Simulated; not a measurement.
We consider 1T (CdI2-type) HfS2, described by r²SCAN (plane waves, PAW).

Numerical settings: plane-wave cutoff 600 eV, 12×12×8 k mesh (along the axes of the cell as run), finite displacements, scalar-relativistic PAW data made under PBE.

Cell (measured lattice):

```
CELL_PARAMETERS angstrom
      3.63500     0.00000     0.00000
     -1.81750     3.14800     0.00000
      0.00000     0.00000     5.83700
ATOMIC_POSITIONS crystal
  Hf 0.00000 0.00000 0.00000
  S  0.33333 0.66667 0.24534
  S  0.66667 0.33333 0.75466
```

Task: Give the computed high-frequency dielectric constant (mean over three axes) and static dielectric constant (mean over three axes).

Result: 
- high-frequency dielectric constant (mean over three axes) = 7.52
- static dielectric constant (mean over three axes) = 25.3

Note: the cell isn't this level's own, so it is under some stress, which shifts stiffness and frequencies.

Spin–orbit coupling is not included.

The result took about 70 core-minutes (a rough figure).
